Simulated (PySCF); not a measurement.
**CISD/ccECP-cc-pVDZ (core potential) run of BH (SMILES [BH])**

Aim: the vertical singlet–triplet gap of BH at CISD/ccECP-cc-pVDZ (core potential), from 2 runs. Input form: a Python script.

The calculation is run with PySCF 2.14.0.

12 further runs of the same task are left out: 12 set aside as unsound or not needed.

## (1) The structure to begin with

BH: 2 atoms, total charge 0, spin state singlet. SMILES: `[BH]`. Geometry: the measured bond length.

Bond lengths: B1–H2 1.232 Å.

## (2) A single-point energy at CISD/ccECP-cc-pVDZ (core potential)

input.py

```python
from pyscf import gto, scf, ci

mol = gto.M(
    atom='''
B      0.000000     0.000000     0.000000
H      0.000000     0.000000     1.232400
''',
    verbose=3,
    ecp={'B': 'ccecp', 'H': 'ccecp'},
    spin=0,
    basis='ccecp-cc-pvdz',
    max_memory=1860,
)

myscf = scf.RHF(mol)
myscf.conv_tol = 1e-10
myscf.kernel()
if not myscf.converged:
    myscf = myscf.newton().run(myscf.mo_coeff, myscf.mo_occ)

cisd = ci.CISD(myscf)
cisd.kernel()
e_final = cisd.e_tot
print('E = %.10f Eh' % e_final)
```

Started as:

```sh
$ OMP_NUM_THREADS=1 python input.py
```

Standard output:

```text
converged SCF energy = -3.13914652900856
E(RCISD) = -3.225150636830046  E_corr = -0.08600410782148243
E = -3.2251506368 Eh
```

Wall time 0.5 s (1 thread of Arm Neoverse V2, shared host); peak memory 0.12 GiB.

## (3) The triplet, same level

start.xyz

```xyz
2

B      0.000000     0.000000     0.000000
H      0.000000     0.000000     1.232400
```

input.py

```python
from pyscf import gto, ci

mol = gto.M(
    atom='start.xyz',
    verbose=4,
    spin=2,
    max_memory=1860,
    basis='ccecp-cc-pvdz',
    charge=0,
    ecp={'B': 'ccecp', 'H': 'ccecp'},
)

mf = mol.UHF()
mf.conv_tol = 1e-10
mf.kernel()
if not mf.converged:
    mf = mf.newton().run(mf.mo_coeff, mf.mo_occ)

cisd = ci.CISD(mf)
cisd.kernel()
energy = cisd.e_tot
print('E(%s) = %.9f' % ('CISD', energy))
```

Started as:

```sh
$ OMP_NUM_THREADS=1 python input.py
```

Standard output:

```text
PySCF version 2.14.0

[INPUT] num. atoms = 2
[INPUT] num. electrons = 4
[INPUT] charge = 0
[INPUT] spin (= nelec alpha-beta = 2S) = 2
[INPUT] symmetry False subgroup None
[INPUT] Mole.unit = angstrom
[INPUT] Symbol           X                Y                Z      unit          X                Y                Z       unit  Magmom
[INPUT]  1 B      0.000000000000   0.000000000000   0.000000000000 AA    0.000000000000   0.000000000000   0.000000000000 Bohr   0.0
[INPUT]  2 H      0.000000000000   0.000000000000   1.232400000000 AA    0.000000000000   0.000000000000   2.328898475914 Bohr   0.0

nuclear repulsion = 1.28816263612463
number of shells = 8
number of NR pGTOs = 57
number of NR cGTOs = 18
basis = ccecp-cc-pvdz
ecp = {'B': 'ccecp', 'H': 'ccecp'}

******** <class 'pyscf.scf.uhf.UHF'> ********
method = UHF
initial guess = minao
damping factor = 0
level_shift factor = 0
DIIS = <class 'pyscf.scf.diis.CDIIS'>
diis_start_cycle = 1
diis_space = 8
diis_damp = 0
SCF conv_tol = 1e-10
SCF conv_tol_grad = None
SCF max_cycles = 50
direct_scf = True
direct_scf_tol = 1e-13
number electrons alpha = 3  beta = 1
Set gradient conv threshold to 1e-05
init E= -2.8992303121126

[... the frontier-level lines of each cycle are left out ...]



cycle= 1 E= -3.0773428473229  delta_E= -0.178  |g|= 0.145  |ddm|= 1.33
cycle= 2 E= -3.11393543951155  delta_E= -0.0366  |g|= 0.0639  |ddm|= 0.511
cycle= 3 E= -3.12371876653027  delta_E= -0.00978  |g|= 0.0292  |ddm|= 0.27
cycle= 4 E= -3.12634207101595  delta_E= -0.00262  |g|= 0.0121  |ddm|= 0.16
cycle= 5 E= -3.12678379109312  delta_E= -0.000442  |g|= 0.00329  |ddm|= 0.0803
cycle= 6 E= -3.12681172881872  delta_E= -2.79e-05  |g|= 0.00096  |ddm|= 0.0254
cycle= 7 E= -3.12681335434097  delta_E= -1.63e-06  |g|= 0.000307  |ddm|= 0.00407
cycle= 8 E= -3.12681354029921  delta_E= -1.86e-07  |g|= 4.91e-05  |ddm|= 0.00195
cycle= 9 E= -3.12681354592081  delta_E= -5.62e-09  |g|= 7.58e-06  |ddm|= 0.000368
cycle= 10 E= -3.12681354601634  delta_E= -9.55e-11  |g|= 1.37e-06  |ddm|= 4.04e-05
Extra cycle  E= -3.12681354601915  delta_E= -2.81e-12  |g|= 6.15e-07  |ddm|= 4.53e-06
converged SCF energy = -3.12681354601915  <S^2> = 2.0022137  2S+1 = 3.0014754

******** <class 'pyscf.ci.ucisd.UCISD'> ********
CISD nocc = (np.int64(3), np.int64(1)), nmo = (18, 18)
max_cycle = 50
direct = 0
conv_tol = 1e-09
max_cycle = 50
max_space = 12
lindep = 0
nroots = 1
Init t2, MP2 energy = -0.0398996689965321
UCISD converged
E(UCISD) = -3.181247340023864  E_corr = -0.05443379400470967
E(CISD) = -3.181247340
```

Run time: 0.62 s. Hardware: 1 thread of Arm Neoverse V2, shared host; peak memory 0.12 GiB.

## (4) Summary of results

Level: CISD/ccECP-cc-pVDZ (core potential).

| quantity | value |
| --- | --- |
| singlet: total energy | -3.22515 Eh |
| singlet: dipole moment (Hartree–Fock density) | 1.84 D |
| singlet: HOMO energy (Hartree–Fock orbitals) | -9.40 eV |
| singlet: LUMO energy (Hartree–Fock orbitals) | 1.45 eV |
| singlet: HOMO–LUMO gap (Hartree–Fock orbitals) | 10.84 eV |
| singlet: correlation energy | -86.0 mEh |
| triplet: total energy | -3.18125 Eh |
| triplet: dipole moment (Hartree–Fock density) | 0.13 D |
| triplet: HOMO energy (Hartree–Fock orbitals) (highest over α and β) | -8.84 eV |
| triplet: LUMO energy (Hartree–Fock orbitals) (lowest over α and β) | 1.00 eV |
| triplet: correlation energy | -54.4 mEh |
| triplet: ⟨S²⟩ of the reference determinant | 2.002 |
| vertical energy of the triplet above the singlet | 1.195 eV |

In words: At this shape the triplet lies 1.19 eV (28 kcal/mol) above the singlet.
